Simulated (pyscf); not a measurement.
PySCF, gas phase, ωB97X-D3(BJ)/def2-SVP geometries. MP2 and CC: frozen core, UHF for open shells. ΔMP2 is the change of the MP2 total energy from the triple- to the quadruple-zeta basis.

Estimate by transition-state theory (the high-pressure limit) the rate constant of H₂C=CH₂ (SMILES C=C) + ZnH₂ (SMILES [ZnH2]) → H₃C–CH₂–ZnH (SMILES C[CH2][ZnH]) (singlet surface; H–Zn broken, C–H, C–Zn formed) at 1200 K, with CCSD(T)/def2-TZVPP + ΔMP2(QZVPP) energies (ideal gas, 1 atm, RRHO with modes under 100 cm⁻¹ raised to 100, one conformer, R ln 2 for chiral ones without a mode under 150 cm⁻¹; no tunnelling).

The electronic barrier is 16.8 kcal/mol and the thermal terms add +38.0, so ΔG‡ = 54.7 kcal/mol. With k_BT/h = 2.50e+13 s⁻¹ and RT = 2.385 kcal/mol, and a volume of 1.64e-19 cm³ per molecule at 1 atm, k = 4.4e-16 cm³ molecule⁻¹ s⁻¹. The product is born with the 46 kcal/mol of the reverse barrier and needs collisions to keep. Wigner's tunnelling factor for 882i cm⁻¹ would be 1.05. A shift of 1 kcal/mol in the barrier changes k by a factor 1.5. On the reactant side the descent ends in a complex, 5.5 kcal/mol under the separated species and 23.8 kcal/mol under the saddle at ωB97X-D3(BJ)/def2-TZVP. At the saddle there is also a short C–Zn contact that neither side keeps. This is the saddle that the search found; another between the same sides may lie lower. The CCSD(T) − MP2 part came from the unnamed code, without density fitting, on the same reference. The frozen core leaves the outer d or s,p core shells of the metals and heavy elements correlated in the MP2 and CC values, and def2-TZVPP describes them poorly, which can shift differences by a few kcal/mol. Elements up to Kr have no core potential and no relativistic terms here.
